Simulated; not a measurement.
**Interlayer binding energy of 2H MoTe2 at several levels of theory**

No measured value is used here.

```
level (code)          value (meV/Å²)  cell (Å³/atom)
--------------------  --------------  --------------
LDA                    15.1           23.97
PBE                     1.1           27.99
PBE-D4                 33.4           24.29
r²SCAN                  5.6           27.01
r²SCAN-D4              19.9           25.87
PBE0-D3(BJ)            44.7           24.17
PBE0-D4                36.2           23.73
```

LDA: LDA has no dispersion term either, though it tends to give short spacings of layers, chains or molecules. PBE, r²SCAN: the cell comes from a level without a dispersion term, which matters for the spacing of layers, chains or molecules. Values are at the level's own equilibrium cell; PBE0-D3(BJ) at the PBE-D3(BJ) cell. PBE0-D4: an interatomic distance lies near a switch of the dispersion term, which can move the relaxed cell. The program's density-functional and Hartree–Fock values are scalar-relativistic unless marked +SOC, with PAW data made under PBE.

The program is an electronic-structure code.
